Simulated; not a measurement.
Input: A basis named .json is the Basis Set Exchange file of that set.

Input:
```yaml
crystal:
  periodic: [false, false, false]
  atoms:
    - {symbol: C, position_ang: [0.00728032, 0.00031015, 0.17491065]}
    - {symbol: H, position_ang: [-0.01040746, 0.86106198, -0.52673636]}
    - {symbol: H, position_ang: [-0.03327446, -0.86292291, -0.52272756]}
basis:
  gaussian:
    orbitals: def2-TZVPPD.json
    fitting: {mean_field: def2-universal-jkfit, correlation: def2-TZVPPD-RIFIT.json}
magnetization: {spin_polarized: true, initial_magnetization: 2}
correlation: {method: mp2, electrons: outside_noble_gas}
```

Problem. What final total energy does it print?

Solution. -39.03891 Eh (RI-MP2/def2-TZVPPD). The basis has 71 functions.
